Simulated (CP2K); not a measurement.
**CN (SMILES [C]#N): U-r2SCAN/TZV2P-MOLOPT-SCAN-GTH (core potential)**

Aim: the vertical doublet–quartet gap of CN at U-r2SCAN/TZV2P-MOLOPT-SCAN-GTH (core potential), from 2 runs. 

Program for the calculation: CP2K 2026.2.

## Step 1: The structure to begin with

The species is CN (2 atoms), meant as a doublet with charge 0. As SMILES, `[C]#N`. Geometry: relaxed at PBE0-D4/def2-TZVP.

Bond lengths: C1–N2 1.160 Å.

## Step 2: A single-point energy at U-r2SCAN/TZV2P-MOLOPT-SCAN-GTH (core potential)

The input, run.inp:

```
&GLOBAL
  PROJECT_NAME run
  RUN_TYPE ENERGY
  PRINT_LEVEL MEDIUM
&END GLOBAL
&FORCE_EVAL
  METHOD QS
  &DFT
    BASIS_SET_FILE_NAME BASIS_MOLOPT_UZH
    POTENTIAL_FILE_NAME POTENTIAL_UZH
    CHARGE 0
    MULTIPLICITY 2
    SPIN_POLARIZED T
    &QS
      METHOD GPW
      EPS_DEFAULT 1.0E-10
    &END QS
    &MGRID
      CUTOFF 550
      REL_CUTOFF 50
      NGRIDS 4
    &END MGRID
    # isolated system
    &POISSON
      PERIODIC NONE
      POISSON_SOLVER MULTIPOLE
    &END POISSON
    # self-consistent field
    &SCF
      SCF_GUESS ATOMIC
      EPS_SCF 1.0E-06
      MAX_SCF 50
      &OT ON
        MINIMIZER CG
        PRECONDITIONER FULL_SINGLE_INVERSE
      &END OT
      &OUTER_SCF
        EPS_SCF 1.0E-06
        MAX_SCF 8
      &END OUTER_SCF
    &END SCF
    # functional
    &XC
      &XC_FUNCTIONAL
        &MGGA_X_R2SCAN
        &END MGGA_X_R2SCAN
        &MGGA_C_R2SCAN
        &END MGGA_C_R2SCAN
      &END XC_FUNCTIONAL
    &END XC
    &PRINT
      &MOMENTS
        PERIODIC F
        REFERENCE COM
        MAX_MOMENT 1
      &END MOMENTS
      &MO_CUBES
        NLUMO 1
        NHOMO -1
        WRITE_CUBE F
      &END MO_CUBES
      &HIRSHFELD OFF
      &END HIRSHFELD
    &END PRINT
  &END DFT
  &SUBSYS
    # box in angstrom
    &CELL
      ABC [angstrom] 8 7.3 7.5
      PERIODIC NONE
    &END CELL
    &COORD
      UNIT bohr
      C      0.9365483    -0.3031121     0.4822581
      N     -0.9365483     0.3031121    -0.4822581
    &END COORD
    &TOPOLOGY
      &CENTER_COORDINATES
      &END CENTER_COORDINATES
    &END TOPOLOGY
    &KIND C
      BASIS_SET TZV2P-MOLOPT-SCAN-GTH-q4
      POTENTIAL GTH-SCAN-q4
    &END KIND
    &KIND N
      BASIS_SET TZV2P-MOLOPT-SCAN-GTH-q5
      POTENTIAL GTH-SCAN-q5
    &END KIND
  &END SUBSYS
&END FORCE_EVAL
```

Command:

```
$ OMP_NUM_THREADS=1 cp2k.psmp -i run.inp > run.out 2>&1
```

What it wrote:

```text
CP2K| version string:                                       CP2K version 2026.2
[...]
 GLOBAL| Method name                                                        CP2K
[...]
 GLOBAL| Run type                                                         ENERGY
[...]
 DFT| Spin unrestricted (spin-polarized) Kohn-Sham calculation               UKS
 DFT| Multiplicity                                                             2
[...]
 DFT| Charge                                                                   0
[...]
 FUNCTIONAL| MGGA_X_R2SCAN:
[...]
 FUNCTIONAL| MGGA_C_R2SCAN:
[...]
 QS| Method:                                                                 GPW
[...]
 QS| Density cutoff [a.u.]:                                                275.0
[...]
 QS| Relative density cutoff [a.u.]:                                        25.0
[...]
                             - Atoms:                                          2
[...]
                             - Spherical basis functions:                     58
[...]
 Number of electrons:                                                          5
[...]
     1 OT CG       0.80E-01    2.0     0.10335362       -14.6873761329 -1.47E+01
[...]
    34 OT CG       0.15E+00    2.3     0.00000094       -15.4616936085 -7.22E-11
  *** SCF run converged in    34 steps ***
[...]
  Overlap energy of the core charge distribution:               0.00000562502348
  Self energy of the core charge distribution:                -38.23723923833610
  Core Hamiltonian energy:                                     10.99941006144797
  Hartree energy:                                              15.82992663555642
  Exchange-correlation energy:                                 -4.05379669220790
  Total energy:                                               -15.46169360851613
[...]
                     Mulliken Population Analysis
 #  Atom  Element  Kind  Atomic population (alpha,beta) Net charge  Spin moment
       1     C        1         2.435958     1.493199     0.070842     0.942759
       2     N        2         2.564042     2.506801    -0.070842     0.057241
 # Total charge and spin        5.000000     4.000000    -0.000000     1.000000
[...]
  Dipole moment [Debye]
    X=  0.1304642E+01 Y= -0.4245563E+00 Z=  0.6738744E+00  Total=      1.5285437
[...]
 HOMO - LUMO gap [eV] :    2.970707
 ENERGY| Total FORCE_EVAL ( QS ) energy [hartree]            -15.461693608516134
[...]
```

Wall time 2 min (1 thread of Arm Neoverse V2, shared host); peak memory 0.85 GiB.

## Step 3: The quartet at the same level

The input, molecule.inp:

```
&global
 project_name molecule
 run_type ENERGY
 print_level MEDIUM
&end
&force_eval
 method Quickstep
 &dft
  basis_set_file_name BASIS_MOLOPT_UZH
  potential_file_name POTENTIAL_UZH
  charge 0
  multiplicity 4
  lsd T
  &qs
   method GPW
   eps_default 1.0E-10
  &end
  # real-space grids
  &mgrid
   cutoff 550
   rel_cutoff 50
   ngrids 4
  &end
  # isolated system
  &poisson
   periodic NONE
   poisson_solver MULTIPOLE
  &end
  &scf
   scf_guess ATOMIC
   eps_scf 1.0E-06
   max_scf 50
   &ot ON
    minimizer DIIS
    preconditioner FULL_SINGLE_INVERSE
   &end
   &outer_scf
    eps_scf 1.0E-06
    max_scf 10
   &end
  &end
  # exchange and correlation
  &xc
   &xc_functional
    &mgga_x_r2scan
    &end
    &mgga_c_r2scan
    &end
   &end
  &end
  # extra output
  &print
   &moments
    periodic F
    reference COM
    max_moment 1
   &end
   &mo_cubes
    nlumo 3
    nhomo -1
    write_cube F
   &end
   &hirshfeld OFF
   &end
  &end
 &end
 &subsys
  # box in angstrom
  &cell
   abc [angstrom] 8 7.3 7.5
   periodic NONE
  &end
  &coord
   C      4.495600     3.489600     4.005200
   N      3.504400     3.810400     3.494800
  &end
  &kind C
   basis_set TZV2P-MOLOPT-SCAN-GTH-q4
   potential GTH-SCAN-q4
  &end
  &kind N
   basis_set TZV2P-MOLOPT-SCAN-GTH-q5
   potential GTH-SCAN-q5
  &end
 &end
&end
```

Command:

```
$ OMP_NUM_THREADS=1 cp2k.psmp molecule.inp > molecule.out
```

What it wrote:

```text
CP2K| version string:                                       CP2K version 2026.2
[...]
 GLOBAL| Method name                                                        CP2K
[...]
 GLOBAL| Run type                                                         ENERGY
[...]
 DFT| Spin unrestricted (spin-polarized) Kohn-Sham calculation               UKS
 DFT| Multiplicity                                                             4
[...]
 DFT| Charge                                                                   0
[...]
 FUNCTIONAL| MGGA_X_R2SCAN:
[...]
 FUNCTIONAL| MGGA_C_R2SCAN:
[...]
 QS| Method:                                                                 GPW
[...]
 QS| Density cutoff [a.u.]:                                                275.0
[...]
 QS| Relative density cutoff [a.u.]:                                        25.0
[...]
                             - Atoms:                                          2
[...]
                             - Spherical basis functions:                     58
[...]
 Number of electrons:                                                          6
[...]
     1 OT DIIS     0.80E-01    2.0     0.09562354       -14.4977037214 -1.45E+01
[...]
    43 OT DIIS     0.80E-01    2.2     0.00000095       -15.2434009918 -3.96E-10
  *** SCF run converged in    43 steps ***
[...]
  Overlap energy of the core charge distribution:               0.00000562502735
  Self energy of the core charge distribution:                -38.23723923833610
  Core Hamiltonian energy:                                     11.51104665318292
  Hartree energy:                                              15.65305483035407
  Exchange-correlation energy:                                 -4.17026886201539
  Total energy:                                               -15.24340099178716
[...]
                     Mulliken Population Analysis
 #  Atom  Element  Kind  Atomic population (alpha,beta) Net charge  Spin moment
       1     C        1         2.989578     1.001611     0.008811     1.987967
       2     N        2         3.010422     1.998389    -0.008811     1.012033
 # Total charge and spin        6.000000     3.000000    -0.000000     3.000000
[...]
  Dipole moment [Debye]
    X=  0.1120546E+01 Y= -0.3635798E+00 Z=  0.5786469E+00  Total=      1.3124962
[...]
 HOMO - LUMO gap [eV] :    3.119155
 ENERGY| Total FORCE_EVAL ( QS ) energy [hartree]            -15.243400991787157
[...]
```

It took 100 s on 1 thread of Arm Neoverse V2, shared host; peak memory 0.85 GiB.

## Step 4: Summary of results

At U-r2SCAN/TZV2P-MOLOPT-SCAN-GTH (core potential):

| quantity | value |
| --- | --- |
| doublet: total energy | -15.46169 Eh |
| doublet: dipole moment | 1.53 D |
| doublet: HOMO energy (highest over α and β) | -9.69 eV |
| doublet: LUMO energy (lowest over α and β) | -6.72 eV |
| doublet: ⟨S²⟩ | 0.768 |
| quartet: total energy | -15.24340 Eh |
| quartet: dipole moment | 1.31 D |
| quartet: HOMO energy (highest over α and β) | -3.46 eV |
| quartet: ⟨S²⟩ | 3.764 |
| vertical energy of the quartet above the doublet | 5.940 eV |

What this shows: At this shape the quartet lies 5.94 eV (573 kJ/mol) above the doublet.
